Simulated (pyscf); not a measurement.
Thermochemistry of product channels of H₃C–GaH–CH₃ + H₂O on the singlet surface, in eV, from ωB97M-D3(BJ)/def2-TZVP energies (ideal gas, 1 atm, RRHO with modes under 100 cm⁻¹ raised to 100, one conformer, R ln 2 for chiral ones without a mode under 150 cm⁻¹, and also for H₃C–GaH–CH₃, which amounts to a symmetry number of 1 in place of 2). H₃C–Ga(CH₃)–OH keeps one small imaginary mode (18i cm⁻¹). Optimised with ωB97X-D3(BJ)/def2-SVP in PySCF.

```csv
products,ΔE,ΔH(298 K),ΔG(600 K),ΔG(900 K)
CH₄ + H₃C–GaH–OH,-0.98,-0.95,-0.83,…
H₃C–Ga(CH₃)–OH + H₂,-0.58,-0.67,-0.50,…
```

Question: Fill in the missing entries.

Answer: 
- CH₄ + H₃C–GaH–OH, ΔG(900 K): -0.75
- H₃C–Ga(CH₃)–OH + H₂, ΔG(900 K): -0.45

These are energies of the channels, which say nothing of barriers. Elements up to Kr have no core potential and no relativistic terms here.
